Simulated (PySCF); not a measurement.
PySCF input (TPSS/def2-TZVPD):

```python
from pyscf import gto, scf, dft

mol = gto.M(
    atom='''
    Cs    0.00000000    0.00000000    0.00000000
    ''',
    basis='def2-tzvpd',
    ecp='def2-tzvp',
    charge=0,
    spin=1,
    symmetry='D2h',
    verbose=4,
)

mf = dft.UKS(mol, xc='tpss').density_fit(auxbasis='def2-universal-jkfit')
mf.grids.level = 3
mf.conv_tol = 1e-9
mf.max_cycle = 100
mf.max_memory = 1500
mf.kernel()
if not mf.converged:
    mf = mf.newton()
    mf.kernel(mf.make_rdm1())
mf.analyze()
```

End of the output:

```
Extra cycle  E= -20.1446310242427  delta_E= -6.89e-13  |g|= 3.17e-07  |ddm|= 5.58e-06
converged SCF energy = -20.1446310242427  <S^2> = 0.75008855  2S+1 = 2.0000885
**** SCF Summaries ****
Total Energy =                         -20.144631024242742
Nuclear Repulsion Energy =               0.000000000000000
One-electron Energy =                  -32.991047466995596
Two-electron Energy =                   12.846416442752854
Two-electron Coulomb Energy =           15.985090413371216
DFT Exchange-Correlation Energy =       -3.138673970618361
HOMO-LUMO gap [eV] =                     0.699327992499492
Wave-function symmetry = Ag
alpha occupancy for each irrep:     Ag  B1g  B2g  B3g  B1u  B2u  B3u
                                     2    0    0    0    1    1    1
beta  occupancy for each irrep:     Ag  B1g  B2g  B3g  B1u  B2u  B3u
                                     1    0    0    0    1    1    1
**** MO energy ****
alpha MO #1 (Ag #1), energy= -1.01051739125272 occ= 1
alpha MO #2 (B1u #1), energy= -0.507526734461398 occ= 1
alpha MO #3 (B2u #1), energy= -0.507526734461393 occ= 1
alpha MO #4 (B3u #1), energy= -0.507526734461394 occ= 1
alpha MO #5 (Ag #2), energy= -0.0799717739685211 occ= 1
alpha MO #6 (B1u #2), energy= -0.030681400505687 occ= 0
alpha MO #7 (B2u #2), energy= -0.0306814005056923 occ= 0
alpha MO #8 (B3u #2), energy= -0.030681400505692 occ= 0
alpha MO #9 (Ag #3), energy= -0.0139661006899217 occ= 0
alpha MO #10 (Ag #4), energy= -0.0139661006899211 occ= 0
alpha MO #11 (B1g #1), energy= -0.0139661006899225 occ= 0
alpha MO #12 (B2g #1), energy= -0.0139661006899213 occ= 0
alpha MO #13 (B3g #1), energy= -0.0139661006899212 occ= 0
alpha MO #14 (Ag #5), energy= 0.00706795442747454 occ= 0
alpha MO #15 (Ag #6), energy= 0.037738327250564 occ= 0
alpha MO #16 (Ag #7), energy= 0.0377383272505674 occ= 0
alpha MO #17 (B1g #2), energy= 0.0377383272505671 occ= 0
alpha MO #18 (B2g #2), energy= 0.0377383272505646 occ= 0
alpha MO #19 (B3g #2), energy= 0.0377383272505649 occ= 0
alpha MO #20 (B1u #3), energy= 0.0422284033876165 occ= 0
alpha MO #21 (B2u #3), energy= 0.0422284033876256 occ= 0
alpha MO #22 (B3u #3), energy= 0.0422284033876241 occ= 0
alpha MO #23 (Ag #8), energy= 0.30900424732038 occ= 0
alpha MO #24 (Ag #9), energy= 0.309004247320384 occ= 0
alpha MO #25 (B1g #3), energy= 0.30900424732038 occ= 0
alpha MO #26 (B2g #3), energy= 0.309004247320383 occ= 0
alpha MO #27 (B3g #3), energy= 0.309004247320382 occ= 0
alpha MO #28 (B1u #4), energy= 0.448928124677409 occ= 0
alpha MO #29 (B2u #4), energy= 0.448928124677384 occ= 0
alpha MO #30 (B3u #4), energy= 0.448928124677384 occ= 0
alpha MO #31 (Ag #10), energy= 0.457082463053635 occ= 0
alpha MO #32 (Ag #11), energy= 19.8306851061737 occ= 0
beta  MO #1 (Ag #1), energy= -1.00823012300958 occ= 1
beta  MO #2 (B1u #1), energy= -0.50462310265862 occ= 1
beta  MO #3 (B2u #1), energy= -0.504623102658614 occ= 1
beta  MO #4 (B3u #1), energy= -0.504623102658616 occ= 1
beta  MO #5 (Ag #2), energy= -0.0542719440522685 occ= 0
beta  MO #6 (B1u #2), energy= 0.00207561963299402 occ= 0
beta  MO #7 (B2u #2), energy= 0.00207561963298614 occ= 0
beta  MO #8 (B3u #2), energy= 0.00207561963298647 occ= 0
beta  MO #9 (Ag #3), energy= 0.0075112618805583 occ= 0
beta  MO #10 (Ag #4), energy= 0.00751126188055904 occ= 0
beta  MO #11 (B1g #1), energy= 0.00751126188055794 occ= 0
beta  MO #12 (B2g #1), energy= 0.00751126188055772 occ= 0
beta  MO #13 (B3g #1), energy= 0.00751126188055822 occ= 0
beta  MO #14 (Ag #5), energy= 0.0330134899017898 occ= 0
beta  MO #15 (Ag #6), energy= 0.0598046400572117 occ= 0
beta  MO #16 (Ag #7), energy= 0.0598046400572131 occ= 0
beta  MO #17 (B1g #2), energy= 0.0598046400572108 occ= 0
beta  MO #18 (B2g #2), energy= 0.0598046400572112 occ= 0
beta  MO #19 (B3g #2), energy= 0.0598046400572122 occ= 0
beta  MO #20 (B1u #3), energy= 0.065655751439138 occ= 0
beta  MO #21 (B2u #3), energy= 0.0656557514391439 occ= 0
beta  MO #22 (B3u #3), energy= 0.0656557514391419 occ= 0
beta  MO #23 (Ag #8), energy= 0.316666304859422 occ= 0
beta  MO #24 (Ag #9), energy= 0.316666304859424 occ= 0
beta  MO #25 (B1g #3), energy= 0.316666304859422 occ= 0
beta  MO #26 (B2g #3), energy= 0.316666304859423 occ= 0
beta  MO #27 (B3g #3), energy= 0.316666304859423 occ= 0
beta  MO #28 (B1u #4), energy= 0.457894631487547 occ= 0
beta  MO #29 (B2u #4), energy= 0.457894631487523 occ= 0
beta  MO #30 (B3u #4), energy= 0.457894631487523 occ= 0
beta  MO #31 (Ag #10), energy= 0.468564654201038 occ= 0
beta  MO #32 (Ag #11), energy= 19.8327330402048 occ= 0
 ** Mulliken pop alpha/beta on meta-lowdin orthogonal AOs **
 ** Mulliken pop       alpha | beta **
pop of  0 Cs 5s        0.92503 | 0.92449
pop of  0 Cs 6s        0.98924 | 0.00002
pop of  0 Cs 7s        0.01413 | 0.00761
pop of  0 Cs 8s        0.02769 | 0.02751
pop of  0 Cs 9s        0.04390 | 0.04037
pop of  0 Cs 5px       0.21919 | 0.21879
pop of  0 Cs 5py       0.21919 | 0.21879
pop of  0 Cs 5pz       0.21919 | 0.21879
pop of  0 Cs 6px       0.33576 | 0.33940
pop of  0 Cs 6py       0.33576 | 0.33940
pop of  0 Cs 6pz       0.33576 | 0.33940
pop of  0 Cs 7px       0.44340 | 0.44045
pop of  0 Cs 7py       0.44340 | 0.44045
pop of  0 Cs 7pz       0.44340 | 0.44045
pop of  0 Cs 8px       0.00165 | 0.00135
pop of  0 Cs 8py       0.00165 | 0.00135
pop of  0 Cs 8pz       0.00165 | 0.00135
pop of  0 Cs 5dxy      0.00000 | 0.00000
pop of  0 Cs 5dyz      0.00000 | 0.00000
pop of  0 Cs 5dz^2     0.00000 | 0.00000
pop of  0 Cs 5dxz      0.00000 | 0.00000
pop of  0 Cs 5dx2-y2    0.00000 | 0.00000
pop of  0 Cs 6dxy      0.00000 | 0.00000
pop of  0 Cs 6dyz      0.00000 | 0.00000
pop of  0 Cs 6dz^2     0.00000 | 0.00000
pop of  0 Cs 6dxz      0.00000 | 0.00000
pop of  0 Cs 6dx2-y2    0.00000 | 0.00000
pop of  0 Cs 7dxy      0.00000 | 0.00000
pop of  0 Cs 7dyz      0.00000 | 0.00000
pop of  0 Cs 7dz^2     0.00000 | 0.00000
pop of  0 Cs 7dxz      0.00000 | 0.00000
pop of  0 Cs 7dx2-y2    0.00000 | 0.00000
In total             5.00000 | 4.00000
 ** Mulliken atomic charges   ( Nelec_alpha | Nelec_beta ) **
charge of  0Cs =      0.00000  (     5.00000      4.00000 )
Dipole moment(X, Y, Z, Debye):  0.00000,  0.00000,  0.00000
```
